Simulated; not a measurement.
A made-up structure of C₃H₄N (charge +1), singlet:

| atom | x (Å) | y (Å) | z (Å) |
| --- | --- | --- | --- |
| C1 | 1.0778 | -0.8016 | 0.7177 |
| C2 | 0.3361 | 0.1242 | 0.2289 |
| C3 | 1.5134 | 0.4537 | 1.0342 |
| N4 | -0.8306 | 0.4095 | -0.5580 |
| H5 | -1.3057 | -0.4239 | -0.9045 |
| H6 | -1.4507 | 0.9829 | 0.0139 |
| H7 | -0.5441 | 1.0235 | -1.3205 |
| H8 | 1.2679 | -1.8384 | 0.8298 |

It is relaxed with PBE-D4/def2-SVP and then PBE0-D4/def2-TZVP. Atoms count as bonded within 1.22 times the sum of their covalent radii (H–H: 0.88 Å). The end point is not checked to be a true minimum.

Does its bonding change? (A judgement: the text doesn't fix the answer.)

By the calculation: No: no bond forms or breaks.

Where it ends: The first stage lowers the energy by 0.43 eV in 6 steps. It ends as C₃H₄N ([NH3][C]1[C][CH]1), total charge +1:
```xyz
8
angstrom
C 1.1044 -0.8765 0.7345
C 0.3241 0.0371 0.2200
C 1.3991 0.5166 0.9560
N -0.8271 0.4428 -0.5540
H -1.3571 -0.3467 -0.9389
H -1.4534 1.0088 0.0350
H -0.5230 1.0496 -1.3278
H 1.3971 -1.9016 0.9166
```

Labels in which every atom is bracketed show which atoms are joined, not bond orders.

For scale, one of the runs: PBE0-D4/def2-TZVP relaxation, 148 basis functions, launched by `dft run in.yaml --threads 2 --pin off --events-out ev --progress --plain --max-ram 4352MiB`. Hardware: 2 CPU threads of an Arm Neoverse V2, shared host. Wall time about 12 s.
